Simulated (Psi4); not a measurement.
**C5H10O (tetrahydropyran): TPSSh/6-31G(d) (spherical functions)**

What is the vertical ionisation energy of C5H10O (tetrahydropyran) at TPSSh/6-31G* (spherical functions)? 

The calculation is run with Psi4 1.11.

### 1 The molecule

C5H10O: 16 atoms, total charge 0, spin state singlet. As SMILES, `C1CCOCC1`. The shape is that of a PBE0-D4/def2-TZVP optimisation. This is one conformer, not always the lowest.

Bond lengths: C1–C2 1.523 Å, C2–C3 1.518 Å, C3–O4 1.409 Å, O4–C5 1.409 Å, C1–C6 1.523 Å, C5–C6 1.518 Å, C1–H7 1.097 Å, C1–H8 1.093 Å, C2–H9 1.094 Å, C2–H10 1.095 Å, C3–H11 1.103 Å, C3–H12 1.092 Å, C5–H13 1.103 Å, C5–H14 1.092 Å, C6–H15 1.094 Å, C6–H16 1.095 Å. Some angles: C1–C2–C3 110.1°, C2–C1–C6 109.9°, C2–C3–O4 111.9°, C3–O4–C5 111.9°, O4–C5–C6 111.9°, C1–C6–C5 110.1°, C1–C2–H9 111.1°, C1–C2–H10 109.8°, C3–C2–H9 109.6°, C3–C2–H10 108.8°.

### 2 Energy and forces at TPSSh/6-31G(d) (spherical functions)

The input, calc.py:

```python
import psi4

psi4.set_memory(2200000000)
psi4.set_num_threads(1)
psi4.set_output_file('psi4.out', False)

mol = psi4.geometry("""
0 1
C
C 1 1.522715
C 2 1.517642 1 110.11585
O 3 1.409481 2 111.94998 1 -56.02472
C 4 1.409484 3 111.8841 2 60.23443
C 5 1.51764 4 111.94997 3 -60.23465
H 1 1.097342 2 109.18523 3 -67.87574
H 1 1.09335 7 106.69556 2 119.93051
H 2 1.094367 3 109.61051 4 -178.57856
H 2 1.095387 9 107.30406 3 117.95352
H 3 1.103197 4 109.55877 5 -61.65296
H 3 1.091987 11 107.82967 4 115.29239
H 5 1.103196 4 109.55864 3 61.65277
H 5 1.091986 13 107.82985 4 -115.29265
H 6 1.094365 5 109.61024 14 -62.53965
H 6 1.095393 15 107.30434 5 -117.95383
symmetry c1
""")

psi4.set_options({
    'basis': '6-31G*',
    'puream': True,
    'e_convergence': 1e-09,
    'd_convergence': 1e-08,
    'scf_type': 'pk',
    'dft_radial_points': 99,
    'dft_spherical_points': 590,
})

e, wfn = psi4.gradient("tpssh", molecule=mol, return_wfn=True)
psi4.oeprop(wfn, "MULLIKEN_CHARGES", "WIBERG_LOWDIN_INDICES", "LOWDIN_CHARGES", title="TPSSH")
print('gradient / Eh bohr^-1')
print(e.np.round(6))
print(f'energy = {wfn.energy():.10f} Eh')
for k, v in sorted(psi4.core.scalar_variables().items()):
    print(f'{k:45s} {v:18.10f}')
```

Started as:

```
python calc.py
```

psi4.out:

```text
[...]
  Running in c1 symmetry.
[...]
  Nuclear repulsion =  261.391294511192541
[...]
  Multiplicity = 1
[...]
  Nalpha       = 24
  Nbeta        = 24
[...]
    Number of basis functions: 104
[...]
   @RKS iter   1:  -271.39989558811806   -1.08438e-01   8.12240e-03 DIIS/ADIIS
[...]
   @RKS iter  12:  -271.78460022399275   -1.19371e-12   1.22223e-09 DIIS
[...]
    Orbital Energies [Eh]
    ---------------------
    Doubly Occupied:
       1A    -19.056659     2A    -10.153883     3A    -10.153869
       4A    -10.113046     5A    -10.109531     6A    -10.109507
       7A     -1.004580     8A     -0.776193     9A     -0.738088
      10A     -0.619642    11A     -0.611261    12A     -0.540699
      13A     -0.474458    14A     -0.449490    15A     -0.431165
      16A     -0.418934    17A     -0.396069    18A     -0.366150
      19A     -0.354794    20A     -0.332586    21A     -0.315956
      22A     -0.301845    23A     -0.272997    24A     -0.220869
[...]
  @RKS Final Energy:  -271.78460022399275
   => Energetics <=
    Nuclear Repulsion Energy =            261.3912945111925410
    One-Electron Energy =                -885.1234313057025247
    Two-Electron Energy =                 387.7843518013659718
    DFT Exchange-Correlation Energy =     -35.8368152308487282
    Empirical Dispersion Energy =           0.0000000000000000
    VV10 Nonlocal Energy =                  0.0000000000000000
    Total Energy =                       -271.7846002239927543
[...]
 Multipole Moments:
 ------------------------------------------------------------------------------------
     Multipole            Electronic (a.u.)      Nuclear  (a.u.)        Total (a.u.)
 ------------------------------------------------------------------------------------
 L = 1.  Multiply by 2.5417464519 to convert [e a0] to [Debye]
 Dipole X            :         -1.5267563            1.8324491            0.3056927
 Dipole Y            :         -2.1650233            2.4856752            0.3206519
 Dipole Z            :          1.7815277           -2.0893064           -0.3077787
 Magnitude           :                                                    0.5394380
[...]
  -Total Gradient:
     Atom            X                  Y                   Z
    ------   -----------------  -----------------  -----------------
       1       -0.003888365756    -0.003194152049     0.003533117587
       2       -0.000072914420    -0.005535609281    -0.003815606894
       3       -0.006895574437     0.001339479616    -0.004910399088
       4        0.009250070650     0.004396706207    -0.007009920133
       5       -0.000879034331     0.006066044059     0.005987618346
       6        0.004552998448    -0.001903883086     0.004565045515
       7       -0.001958569421     0.000841018544     0.000717052708
       8        0.000170172430    -0.002264712380     0.000888628521
       9       -0.001886882037    -0.001466525966    -0.000782204911
      10        0.001711895433    -0.000891615527    -0.000620252396
      11       -0.001999833910     0.000790056027     0.000406576995
      12        0.000594926202     0.000558418086    -0.001602285556
[...]
  Mulliken Charges: (a.u.)
   Center  Symbol    Alpha    Beta     Spin     Total
       1     C     3.15372  3.15372  0.00000 -0.30745
       2     C     3.15638  3.15638  0.00000 -0.31277
       3     C     3.02690  3.02690  0.00000 -0.05380
       4     O     4.23510  4.23510  0.00000 -0.47019
       5     C     3.02690  3.02690  0.00000 -0.05380
       6     C     3.15638  3.15638  0.00000 -0.31277
       7     H     0.42570  0.42570  0.00000  0.14860
       8     H     0.42097  0.42097  0.00000  0.15806
       9     H     0.42422  0.42422  0.00000  0.15156
      10     H     0.41954  0.41954  0.00000  0.16092
      11     H     0.43577  0.43577  0.00000  0.12845
[...]
```

On the terminal:

```text
gradient / Eh bohr^-1
[[-3.888e-03 -3.194e-03  3.533e-03]
 [-7.300e-05 -5.536e-03 -3.816e-03]
 [-6.896e-03  1.339e-03 -4.910e-03]
 [ 9.250e-03  4.397e-03 -7.010e-03]
 [-8.790e-04  6.066e-03  5.988e-03]
 [ 4.553e-03 -1.904e-03  4.565e-03]
 [-1.959e-03  8.410e-04  7.170e-04]
 [ 1.700e-04 -2.265e-03  8.890e-04]
 [-1.887e-03 -1.467e-03 -7.820e-04]
 [ 1.712e-03 -8.920e-04 -6.200e-04]
 [-2.000e-03  7.900e-04  4.070e-04]
 [ 5.950e-04  5.580e-04 -1.602e-03]
 [-1.738e-03  9.960e-04  8.820e-04]
 [ 1.358e-03  1.159e-03 -2.200e-04]
 [-6.800e-05 -3.800e-05  2.515e-03]
 [ 1.754e-03 -8.540e-04 -5.360e-04]]
energy = -271.7846002240 Eh
CURRENT ENERGY                                   -271.7846002240
CURRENT REFERENCE ENERGY                         -271.7846002240
DD SOLVATION ENERGY                                 0.0000000000
DFT FUNCTIONAL TOTAL ENERGY                      -271.7846002240
DFT TOTAL ENERGY                                 -271.7846002240
DFT VV10 ENERGY                                     0.0000000000
DFT XC ENERGY                                     -35.8368152308
GRID ELECTRONS ALPHA                               24.0000035805
GRID ELECTRONS BETA                                24.0000035805
GRID ELECTRONS TOTAL                               48.0000071610
NUCLEAR REPULSION ENERGY                          261.3912945112
ONE-ELECTRON ENERGY                              -885.1234313057
PCM POLARIZATION ENERGY                             0.0000000000
PE ENERGY                                           0.0000000000
SCF ITERATION ENERGY                             -271.7846002240
SCF ITERATIONS                                     12.0000000000
SCF TOTAL ENERGY                                 -271.7846002240
TWO-ELECTRON ENERGY                               387.7843518014
XC GRID RADIAL POINTS                              99.0000000000
XC GRID SPHERICAL POINTS                          590.0000000000
XC GRID TOTAL POINTS                           858666.0000000000
```

Wall time 97 s (1 thread of Intel Xeon Platinum 8559C (Emerald Rapids), shared host); peak memory 1.1 GiB.

### 3 The doublet cation: the energy at UTPSSh/6-31G(d) (spherical functions)

The input, calc.inp:

```
memory 2.2 GB

molecule {
  1 2
  C     -0.25679488     1.84730177     1.42844398
  C     -2.47121375     0.76063366    -0.05330917
  C     -1.96104439    -1.98166130    -0.72006124
  O      0.32019519    -2.27173426    -2.06401557
  C      2.41616603    -1.42169766    -0.65732234
  C      2.20071835     1.35829734     0.01364382
  H     -0.16646597     0.93288220     3.28742426
  H     -0.52016601     3.86743790     1.77280877
  H     -4.22958501     0.89680733     1.02670710
  H     -2.73906353     1.83288316    -1.80355461
  H     -1.89582994    -3.12658967     1.02092454
  H     -3.44672817    -2.75181918    -1.92748285
  H      2.59213733    -2.55245308     1.08525082
  H      4.08129820    -1.78877696    -1.81957949
  H      3.83703220     1.92873007     1.14232055
  H      2.23932546     2.46975866    -1.73221745
  units bohr
  symmetry c1
}

set globals {
  reference            uks
  puream               true
  e_convergence        1e-09
  d_convergence        1e-08
  scf_type             pk
  dft_radial_points    99
  dft_spherical_points 590
  maxiter              100
}

energy_value, wavefunction = energy('tpssh/6-31G*', return_wfn=True)
oeprop(wavefunction, 'MULLIKEN_CHARGES', 'DIPOLE', 'QUADRUPOLE')
```

Started as:

```
psi4 calc.inp calc.out -n 1
```

calc.out:

```text
[...]
  Running in c1 symmetry.
[...]
  Nuclear repulsion =  261.391276188808831
[...]
  Multiplicity = 2
[...]
  Nalpha       = 24
  Nbeta        = 23
[...]
    Number of basis functions: 104
[...]
   @UKS iter   1:  -271.18000546148767    1.11452e-01   6.92200e-03 ADIIS/DIIS
[...]
   @UKS iter  16:  -271.45802134228023   -2.44427e-12   6.36561e-09 DIIS
[...]
   @S^2 Observed:                7.532200879E-01
[...]
    Orbital Energies [Eh]
    ---------------------
    Alpha Occupied:
       1A    -19.408351     2A    -10.395544     3A    -10.395530
       4A    -10.330768     5A    -10.330746     6A    -10.313310
       7A     -1.320421     8A     -0.998610     9A     -0.981817
      10A     -0.849026    11A     -0.846446    12A     -0.769617
      13A     -0.719990    14A     -0.701282    15A     -0.676286
      16A     -0.636895    17A     -0.625146    18A     -0.603879
      19A     -0.594184    20A     -0.550934    21A     -0.547462
      22A     -0.514753    23A     -0.508702    24A     -0.506197
    Alpha Virtual:
      25A     -0.118286    26A     -0.083740    27A     -0.078773
[...]
  @UKS Final Energy:  -271.45802134228023
   => Energetics <=
    Nuclear Repulsion Energy =            261.3912761888088312
    One-Electron Energy =                -873.8115666078124377
    Two-Electron Energy =                 376.4668336582358847
    DFT Exchange-Correlation Energy =     -35.5045645815125539
    Empirical Dispersion Energy =           0.0000000000000000
    VV10 Nonlocal Energy =                  0.0000000000000000
    Total Energy =                       -271.4580213422802331
[...]
 Multipole Moments:
 ------------------------------------------------------------------------------------
     Multipole            Electronic (a.u.)      Nuclear  (a.u.)        Total (a.u.)
 ------------------------------------------------------------------------------------
 L = 1.  Multiply by 2.5417464519 to convert [e a0] to [Debye]
 Dipole X            :          0.3601373           -0.3532147            0.0069225
 Dipole Y            :         -2.5455181            2.4484875           -0.0970306
 Dipole Z            :         -2.4066815            2.7895883            0.3829068
 Magnitude           :                                                    0.3950702
 L = 2.  Multiply by 1.3450342976 to convert [e a0^2] to [Debye ang]
 Quadrupole XX       :       -227.1028274          209.2242737          -17.8785537
 Quadrupole XY       :         -4.2447869            4.6390272            0.3942403
[...]
  Mulliken Charges: (a.u.)
   Center  Symbol    Alpha    Beta     Spin     Total
       1     C     3.17948  3.16901  0.01047 -0.34849
       2     C     3.22665  3.12280  0.10385 -0.34945
       3     C     3.07937  3.06038  0.01898 -0.13975
       4     O     4.38933  3.80952  0.57981 -0.19885
       5     C     3.07937  3.06038  0.01898 -0.13975
       6     C     3.22665  3.12280  0.10385 -0.34944
       7     H     0.39548  0.39358  0.00190  0.21094
       8     H     0.39008  0.34788  0.04220  0.26204
       9     H     0.37476  0.36658  0.00817  0.25866
      10     H     0.38074  0.37972  0.00102  0.23954
      11     H     0.39589  0.34742  0.04847  0.25669
[...]
```

It took 3.2 min on 1 thread of Intel Xeon Platinum 8559C (Emerald Rapids), shared host; peak memory 1.1 GiB.

### 4 Results

Level: TPSSh/6-31G* (spherical functions).

| quantity | value |
| --- | --- |
| singlet C5H10O: total energy | -271.78460 Eh |
| singlet C5H10O: dipole moment | 1.37 D |
| singlet C5H10O: HOMO energy | -6.01 eV |
| singlet C5H10O: LUMO energy | 2.48 eV |
| singlet C5H10O: HOMO–LUMO gap | 8.49 eV |
| singlet C5H10O: largest force on an atom | 0.638 eV/Å |
| doublet cation: total energy | -271.45802 Eh |
| doublet cation: HOMO energy (highest over α and β) | -13.76 eV |
| doublet cation: LUMO energy (lowest over α and β) | -11.69 eV |
| doublet cation: ⟨S²⟩ | 0.753 |
| vertical ionisation energy (to the doublet cation) | 8.887 eV |

What this shows: Removing an electron at fixed nuclei costs 8.89 eV (205 kcal/mol). The largest force (singlet C5H10O) is 0.64 eV/Å: the shape isn't a stationary point for this species at this level. The negative HOMO energy of the first species, 6.01 eV, lies 2.88 eV below that difference. Mulliken charges (doublet cation) run from -0.35 on C2 to +0.27 on H12; they depend strongly on the basis.
